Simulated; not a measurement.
**Structure relaxation of CrCl3**

Theory: DFT PBE, scalar-relativistic, plane waves, PAW. Cutoff 420 eV, Γ-centred k mesh, Gaussian smearing, collinear spin, first started from parallel moments.

The start puts CrCl3 on the TiAl3 (D0_22) structure type (I4/mmm, No. 139), with Cr in place of Ti, Cl in place of Al, at a guessed volume.

```xyz
4
Lattice="-2.1842 2.1842 4.8790 2.1842 -2.1842 4.8790 2.1842 2.1842 -4.8790" Properties=species:S:1:pos:R:3 pbc="T T T"
Cr    0.0000    0.0000    0.0000
Cl    0.0000    0.0000    4.8790
Cl    2.1842    0.0000    2.4395
Cl    0.0000    2.1842    2.4395
```

Cell and atoms relax at zero pressure; the relaxation can't lower the symmetry of the start. After a coarse first stage the cell is made exact in the group found at 0.06 Å.

Formation energies are uncorrected and refer to the elements' standard structures at the same level (Cl₂ as a molecule).

Problem. Which crystal results?

Solution. It keeps I4/mmm (No. 139). Conventional cell: a = 3.771 Å, c = 12.429 Å. Around Cr lie 4 Cl at 2.67 Å; around Cl on Wyckoff site b (1 atom of the primitive cell) lie 4 Cr at 2.67 Å; around Cl on Wyckoff site d (2 atoms of the primitive cell) lie 4 Cl at 2.67 Å.

Space group I4/mmm (No. 139). a = 3.771 Å, b = 3.771 Å, c = 12.429 Å, α = 90.00°, β = 90.00°, γ = 90.00°
```
atom site symmetry x y z
  Cr    2a     4/mmm  0.0000  0.0000  0.0000
  Cl    2b     4/mmm  0.5000  0.5000  0.0000
  Cl    4d      -4m2  0.5000  0.0000  0.2500
```

Problem. What are its volume, energy, gap and moment?

Solution. The volume per atom is 22.1 Å³ and the density is 3.0 g/cm³. The energy over the elements is 0.01 eV/atom. The gap on the 18×18×18 mesh is 0 eV (a metal). The net moment per atom is 1.14 μB and the largest site moment is 3.99 μB.

The final run used a 18×18×18 mesh on its 4-atom cell and 0.10 eV smearing. For metals, differences of a few meV/atom aren't resolved. No dispersion correction is applied, so the spacing between layers, chains or molecules is poorly fixed, and with it the volume and density. Symmetry constrained the relaxation, so the result can be a saddle point.

Cost: 3 runs of about 12 core-minutes in all, on Arm Neoverse V1 (shared hosts).